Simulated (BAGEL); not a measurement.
# C3H4NO (SMILES C/N=C/[C]=O): UHF/STO-3G (density fitting with qzvpp-jkfit)

What is the vertical doublet–quartet gap of C3H4NO at UHF/STO-3G (density fitting with qzvpp-jkfit)? 

The results are computed with BAGEL 1.2.2.

2 further runs of the same task are left out: 2 set aside as unsound or not needed.

## 1. Starting point

The species is C3H4NO (9 atoms), meant as a doublet with charge 0. SMILES: `C/N=C/[C]=O`. The shape is that of a GFN2-xTB optimisation. This is one conformer, not always the lowest.

Bond lengths: C1–N2 1.419 Å, N2–C3 1.315 Å, C3–C4 1.334 Å, C4–O5 1.164 Å, C1–H6 1.099 Å, C1–H7 1.094 Å, C1–H8 1.094 Å, C3–H9 1.103 Å. Some angles: C1–N2–C3 118.3°, N2–C3–C4 126.8°, C3–C4–O5 174.7°, N2–C1–H6 114.6°, N2–C1–H7 108.4°, N2–C1–H8 108.5°, N2–C3–H9 122.2°, C4–C3–H9 111.0°, H6–C1–H7 109.2°, H6–C1–H8 109.1°.

## 2. The energy at UHF/STO-3G (density fitting with qzvpp-jkfit)

input.json

```json
{ "bagel" : [

{
  "title" : "molecule",
  "basis" : "sto-3g",
  "df_basis" : "qzvpp-jkfit",
  "angstrom" : true,
  "geometry" : [
    { "atom" : "C", "xyz" : [   -0.350480,   -1.399890,   -0.255780 ] },
    { "atom" : "N", "xyz" : [    0.525360,   -0.287250,   -0.353820 ] },
    { "atom" : "C", "xyz" : [    0.148790,    0.850700,    0.186060 ] },
    { "atom" : "C", "xyz" : [    0.833410,    1.995820,    0.195450 ] },
    { "atom" : "O", "xyz" : [    1.349840,    3.036890,    0.262660 ] },
    { "atom" : "H", "xyz" : [   -1.298750,   -1.191260,    0.259260 ] },
    { "atom" : "H", "xyz" : [   -0.561520,   -1.762790,   -1.265670 ] },
    { "atom" : "H", "xyz" : [    0.171170,   -2.206680,    0.267460 ] },
    { "atom" : "H", "xyz" : [   -0.817820,    0.964460,    0.704370 ] }
  ]
},
{ "title" : "uhf", "nopen" : 1 },
{ "title" : "print", "file" : "orbitals.molden", "orbitals" : true }

]}
```

Run with:

```
BAGEL_NUM_THREADS=1 BAGEL input.json > input.out
```

Log:

```text
* using 1 threads per process

  ===============================================================
  ===============================================================

  *** Geometry ***

  { "atom" : "C", "xyz" : [     -0.662311,     -2.645409,     -0.483354 ] },
  { "atom" : "N", "xyz" : [      0.992787,     -0.542824,     -0.668623 ] },
  { "atom" : "C", "xyz" : [      0.281172,      1.607590,      0.351602 ] },
  { "atom" : "C", "xyz" : [      1.574917,      3.771553,      0.369347 ] },
  { "atom" : "O", "xyz" : [      2.550828,      5.738890,      0.496355 ] },
  { "atom" : "H", "xyz" : [     -2.454282,     -2.251155,      0.489930 ] },
  { "atom" : "H", "xyz" : [     -1.061119,     -3.331190,     -2.391770 ] },
  { "atom" : "H", "xyz" : [      0.323464,     -4.170021,      0.505426 ] },
  { "atom" : "H", "xyz" : [     -1.545456,      1.822565,      1.331066 ] },

  Number of auxiliary basis functions:      451

  Since a DF basis is specified, we compute 2- and 3-index integrals:
    o Being stored without compression. Storage requirement is 0.003 GB

  Number of basis functions:       29
  Number of electrons      :       37

    * METHOD: MOLECULE                             0.12

  *** Open-shell HF ***

  === Nuclear Repulsion ===
   147.8317225297

      * DIIS with orbital gradients will be used.

  === UHF iteration (sto-3g) ===
      0       -241.82959409          0.04855469           0.02
      1       -241.93253098          0.03526895           0.02
      2       -241.97598323          0.02314800           0.02
      3       -242.00595842          0.00298789           0.02
      4       -242.01213675          0.00193899           0.02
      5       -242.01571108          0.00060795           0.02
      6       -242.01618194          0.00028828           0.02
      7       -242.01629217          0.00020945           0.02
      8       -242.01637841          0.00010282           0.02
      9       -242.01643093          0.00003810           0.02
     10       -242.01645914          0.00002315           0.02
     11       -242.01647583          0.00001803           0.02
     12       -242.01649677          0.00001822           0.02
     13       -242.01650092          0.00001816           0.02
     14       -242.01654139          0.00001857           0.02
     15       -242.01652804          0.00001996           0.02
     16       -242.01665443          0.00004363           0.02
     17       -242.01666996          0.00005509           0.02
     18       -242.01668963          0.00014555           0.02
     19       -242.01667402          0.00005427           0.02
     20       -242.01669098          0.00004504           0.02
     21       -242.01669088          0.00000213           0.02
     22       -242.01669219          0.00000290           0.02
     23       -242.01669220          0.00000259           0.02
     24       -242.01669220          0.00000059           0.02
     25       -242.01669221          0.00000016           0.02
     26       -242.01669221          0.00000009           0.02
     27       -242.01669221          0.00000009           0.02
     28       -242.01669221          0.00000007           0.02
     29       -242.01669221          0.00000005           0.02
     30       -242.01669221          0.00000004           0.02
     31       -242.01669221          0.00000002           0.02
     32       -242.01669221          0.00000001           0.02
     33       -242.01669221          0.00000001           0.02
    * SCF iteration converged.

    * S^2 (UHF) is 0.9597

    * Permanent dipole moment:
           (    0.692027,     0.262224,    -0.266352) a.u.

    * METHOD: UHF                                  0.88

    * METHOD: PRINT                                0.00

  ===============================================================
```

Run time: 1.1 s. Hardware: 1 thread of Arm Neoverse V2, shared host.

## 3. The quartet

calc.json

```json
{ "bagel": [

{
  "title": "molecule",
  "basis": "sto-3g",
  "df_basis": "qzvpp-jkfit",
  "angstrom": true,
  "geometry": [
    { "atom": "C", "xyz": [   -0.350480,   -1.399890,   -0.255780 ] },
    { "atom": "N", "xyz": [    0.525360,   -0.287250,   -0.353820 ] },
    { "atom": "C", "xyz": [    0.148790,    0.850700,    0.186060 ] },
    { "atom": "C", "xyz": [    0.833410,    1.995820,    0.195450 ] },
    { "atom": "O", "xyz": [    1.349840,    3.036890,    0.262660 ] },
    { "atom": "H", "xyz": [   -1.298750,   -1.191260,    0.259260 ] },
    { "atom": "H", "xyz": [   -0.561520,   -1.762790,   -1.265670 ] },
    { "atom": "H", "xyz": [    0.171170,   -2.206680,    0.267460 ] },
    { "atom": "H", "xyz": [   -0.817820,    0.964460,    0.704370 ] }
  ]
},
{ "title": "uhf", "nopen": 3 },
{ "title": "print", "file": "orbitals.molden", "orbitals": true }

]}
```

Run with:

```
BAGEL_NUM_THREADS=1 BAGEL calc.json > calc.out
```

Log:

```text
* using 1 threads per process

  ===============================================================
  ===============================================================

  *** Geometry ***

  { "atom" : "C", "xyz" : [     -0.662311,     -2.645409,     -0.483354 ] },
  { "atom" : "N", "xyz" : [      0.992787,     -0.542824,     -0.668623 ] },
  { "atom" : "C", "xyz" : [      0.281172,      1.607590,      0.351602 ] },
  { "atom" : "C", "xyz" : [      1.574917,      3.771553,      0.369347 ] },
  { "atom" : "O", "xyz" : [      2.550828,      5.738890,      0.496355 ] },
  { "atom" : "H", "xyz" : [     -2.454282,     -2.251155,      0.489930 ] },
  { "atom" : "H", "xyz" : [     -1.061119,     -3.331190,     -2.391770 ] },
  { "atom" : "H", "xyz" : [      0.323464,     -4.170021,      0.505426 ] },
  { "atom" : "H", "xyz" : [     -1.545456,      1.822565,      1.331066 ] },

  Number of auxiliary basis functions:      451

  Since a DF basis is specified, we compute 2- and 3-index integrals:
    o Being stored without compression. Storage requirement is 0.003 GB

  Number of basis functions:       29
  Number of electrons      :       37

    * METHOD: MOLECULE                             0.12

  *** Open-shell HF ***

  === Nuclear Repulsion ===
   147.8317225297

      * DIIS with orbital gradients will be used.

  === UHF iteration (sto-3g) ===
      0       -241.69009090          0.03785757           0.02
      1       -241.81423963          0.02410880           0.02
      2       -241.84934034          0.01308378           0.02
      3       -241.86221557          0.00263108           0.02
      4       -241.86504203          0.00099025           0.02
      5       -241.86571391          0.00061937           0.02
      6       -241.86620918          0.00043546           0.02
      7       -241.86650091          0.00031142           0.02
      8       -241.86669030          0.00016910           0.02
      9       -241.86671228          0.00009687           0.02
     10       -241.86672199          0.00003181           0.02
     11       -241.86672240          0.00001409           0.02
     12       -241.86672255          0.00000589           0.02
     13       -241.86672257          0.00000278           0.02
     14       -241.86672257          0.00000163           0.02
     15       -241.86672257          0.00000138           0.02
     16       -241.86672257          0.00000126           0.02
     17       -241.86672258          0.00000114           0.02
     18       -241.86672258          0.00000101           0.02
     19       -241.86672258          0.00000091           0.02
     20       -241.86672258          0.00000083           0.02
     21       -241.86672258          0.00000073           0.02
     22       -241.86672258          0.00000060           0.02
     23       -241.86672258          0.00000046           0.02
     24       -241.86672258          0.00000029           0.02
     25       -241.86672259          0.00000014           0.02
     26       -241.86672259          0.00000011           0.02
     27       -241.86672259          0.00000009           0.02
     28       -241.86672259          0.00000007           0.02
     29       -241.86672259          0.00000005           0.02
     30       -241.86672259          0.00000004           0.02
     31       -241.86672259          0.00000002           0.02
     32       -241.86672259          0.00000001           0.02
     33       -241.86672259          0.00000001           0.02
     34       -241.86672259          0.00000001           0.02
    * SCF iteration converged.

    * S^2 (UHF) is 3.8130

    * Permanent dipole moment:
           (    0.753371,     1.499391,     0.086935) a.u.

    * METHOD: UHF                                  0.89

    * METHOD: PRINT                                0.00

  ===============================================================
```

It took 1.2 s on 1 thread of Arm Neoverse V2, shared host.

## 4. What came out

At UHF/STO-3G (density fitting with qzvpp-jkfit):

```
                                        quantity          value
                           doublet: total energy  -242.01669 Eh
                          doublet: dipole moment         2.00 D
                                   doublet: ⟨S²⟩          0.960
                           quartet: total energy  -241.86672 Eh
                          quartet: dipole moment         4.27 D
                                   quartet: ⟨S²⟩          3.813
vertical energy of the quartet above the doublet       4.081 eV
```

What this shows: At this shape the quartet lies 4.08 eV (394 kJ/mol) above the doublet. In a minimal basis such a difference can be off by several eV, whatever the method. ⟨S²⟩ (doublet) is 0.96 where a pure doublet has 0.75: the reference is spin-contaminated.
